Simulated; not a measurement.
The input, for the program:

```yaml
crystal:
  periodic: [false, false, false]
  atoms:
    - {symbol: C, position_ang: [0.000000, 0.000000, 1.062915]}
    - {symbol: Mg, position_ang: [0.000000, 0.000000, -0.759086]}
    - {symbol: H, position_ang: [0.000000, 0.000000, 2.151699]}
    - {symbol: H, position_ang: [0.000000, 0.000000, -2.455528]}
basis:
  gaussian: {orbitals: def2-SVP}
magnetization: {spin_polarized: false, initial_magnetization: 2}
correlation: {method: ccsd(t), electrons: outside_noble_gas}
output: {forces: true}
```

```sh
$ dft run in.yaml --threads 1 --pin off --events-out ev --progress --plain --max-ram 2393MiB
```

**Question.** How does this run end?

**Answer.** Refused. The input was made wrong on purpose (a method name that the input doesn't accept), so the run isn't a sound calculation of what was asked.
```
Error: YAML parse error: error: line 11 column 23: unknown variant `ccsd(t)`, expected one of mp2, rpa, ccsd, ccsd_t, bccd, bccd_t, ccsdt, ccsdt_q, ccsdt_q_b, ccsdtq, fci, sc_nevpt2, fic_nevpt4_sd, fic_mrcisd_q, fic_mrcisd_q_relaxed
  --> <input>:11:23
   |
 9 |   gaussian: {orbitals: def2-SVP}
10 | magnetization: {spin_polarized: false, initial_magnetization: 2}
11 | correlation: {method: ccsd(t), electrons: outside_noble_gas}
   |                       ^ unknown variant `ccsd(t)`, expected one of mp2, rpa, ccsd, ccsd_t, bccd, bccd_t, ccsdt, ccsdt_q, ccsdt_q_b, ccsdtq, fci, sc_nevpt2, fic_nevpt4_sd, fic_mrcisd_q, fic_mrcisd_q_relaxed
12 | output: {forces: true}
   |
```

Time and hardware: the CCSD(T)/def2-SVP run behind this (4 atoms in its input) lasted 0.03 s of wall time on one thread of Arm Neoverse V1. The host was shared, so the time is rough. The program was a development build.
